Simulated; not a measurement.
Input (MP2/def2-TZVP):

Input:
```yaml
crystal:
  periodic: [false, false, false]
  atoms:
    - {symbol: H, position_ang: [-0.00000000, -0.00000000, -0.37201156]}
    - {symbol: H, position_ang: [0.00000000, 0.00000000, 0.37201156]}
basis:
  gaussian:
    orbitals: def2-TZVP
magnetization: {spin_polarized: false}
correlation: {method: mp2, electrons: outside_noble_gas}
relax: {f_tol: 0.003, max_steps: 100}
```

Output:

```
Functional definition: HF
these checks for a lower state are left out or cut short: cluster_reference
integrals: 0.00 GiB planned
104 factors; integrals over basis functions are off by at most 3.5e-4 eV
mean field: 0.03 GiB planned
mean field evaluation 1: about -30.7383 eV, gradient 3.6e0 eV
mean field evaluation 2: about -30.7374 eV, gradient 3.6e0 eV
mean field evaluation 4: about -30.8170 eV, gradient 5.9e-2 eV
mean field evaluation 8: about -30.8170 eV, gradient 3.1e-6 eV
mean field -30.81697996 eV, -1.1325031252 hartree, gradient 3.1e-6 eV, S^2 0.000000; 0 other end points of the search recorded, 0 dependent functions left out
reference -30.81697996 eV, -1.1325031252 hartree; 1, 1 occupied and 11, 11 virtual orbitals, 104 factors
densities: 0.03 GiB planned
second order -0.75556002 eV of doubles, -0.00000000 eV of singles
the calculation of the forces begins
relax step   1: F+E_penalty+E_count = -31.57253998 eV  Δ(F+E_penalty+E_count) = +0.000e0 eV  max|allowed force component| = 2.433e-1 eV/Å  Δτ_max = 0.0000 Å  (25 SCF iters, accepted)
these checks for a lower state are left out or cut short: starts, cluster_reference, orbital_swaps, neighbouring_geometries, increment
integrals: 0.00 GiB planned
104 factors; integrals over basis functions are off by at most 3.4e-4 eV
mean field: 0.03 GiB planned
mean field evaluation 16: about -30.8184 eV, gradient 7.6e-6 eV
mean field -30.81838586 eV, -1.1325547909 hartree, gradient 7.6e-6 eV, S^2 0.000000; 0 other end points of the search recorded, 0 dependent functions left out
reference -30.81838586 eV, -1.1325547909 hartree; 1, 1 occupied and 11, 11 virtual orbitals, 104 factors
densities: 0.03 GiB planned
second order -0.75494939 eV of doubles, -0.00000000 eV of singles
the calculation of the forces begins
relax step   2: F+E_penalty+E_count = -31.57333525 eV  Δ(F+E_penalty+E_count) = -7.953e-4 eV  max|allowed force component| = 2.174e-4 eV/Å  Δτ_max = 0.0032 Å  (18 SCF iters, accepted)
these checks for a lower state are left out or cut short: cluster_reference
integrals: 0.00 GiB planned
104 factors; integrals over basis functions are off by at most 3.4e-4 eV
mean field: 0.03 GiB planned
mean field -30.81838586 eV, -1.1325547909 hartree, gradient 7.6e-6 eV, S^2 0.000000; 1 other end points of the search recorded, 0 dependent functions left out
reference -30.81838586 eV, -1.1325547909 hartree; 1, 1 occupied and 11, 11 virtual orbitals, 104 factors
densities: 0.03 GiB planned
second order -0.75494939 eV of doubles, -0.00000000 eV of singles
the calculation of the forces begins
mean field evaluation 32: about -30.8184 eV, gradient 7.6e-6 eV
Total energy: -31.57333525 eV, -1.1602986691 hartree
Atom 0 at     0.000000    -0.000000    -0.368768 Å, force    -0.000000    -0.000000     0.000217 eV/Å
Atom 1 at    -0.000000     0.000000     0.368768 Å, force     0.000000     0.000000    -0.000217 eV/Å
Dipole moment:    -0.000000    -0.000000     0.000000 e Å
Checks for a lower state left out: cluster_reference
```
